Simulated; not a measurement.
Reaction: C3H6 (SMILES C=CC) → C2H3 (SMILES [CH]=C, doublet) + CH3 (SMILES [CH3], doublet) (the C-C bond breaks)
Each species at its own B3LYP-D3(BJ)/def2-TZVP minimum.

Total energies in hartree. UHF or UKS for unpaired electrons; spin-orbit terms are left out. Correlated methods leave the cores frozen. No relativity. The UHF reference of C2H3 ([CH]=C, doublet) is spin-contaminated (<S^2> up to 0.19 over the pure value in the sets run).

```tsv
species	HF/cc-pVTZ	CCSD(T)/cc-pVTZ	HF/cc-pVQZ	CCSD(T)/cc-pVQZ	CCSD(T)/cc-pVDZ	CCSDT(Q)/cc-pVDZ
1: C3H6 (prop-1-ene, SMILES C=CC)	-117.11649	-117.68229	-117.12419	-117.71699	-117.55627	-117.55799
2: C2H3 (SMILES [CH]=C, doublet)	-77.41972	-77.75200	-77.42479	-77.77372	-77.67385	-77.67568
3: CH3 (SMILES [CH3], doublet)	-39.57748	-39.76098	-39.58026	-39.77245	-39.71583	-39.71634
```

Task: Work out the bond dissociation energy (0 K, harmonic B3LYP-D3(BJ) zero-point energies) in kcal/mol: take Hartree-Fock from cc-pVQZ, extrapolate the CCSD(T) correlation energy as X^-3 (X = 3, 4), and add CCSDT(Q) - CCSD(T) in cc-pVDZ. The further terms named in the bracket sum to -0.01332 hartree. 1 hartree = 627.51 kcal/mol.

Result: 
Species 1: correlation (64·(-0.59280) - 27·(-0.56580))/37 = -0.61250; step -0.00172; E1 = -117.12419 + (-0.61250) + (-0.00172) = -117.73841
Species 2: correlation (64·(-0.34893) - 27·(-0.33228))/37 = -0.36108; step -0.00183; E2 = -77.42479 + (-0.36108) + (-0.00183) = -77.78770
Species 3: correlation (64·(-0.19219) - 27·(-0.18350))/37 = -0.19853; step -0.00051; E3 = -39.58026 + (-0.19853) + (-0.00051) = -39.77930
-1·E1 +1·E2 +1·E3 -0.01332 = 0.15809 hartree = 99.2 kcal/mol.
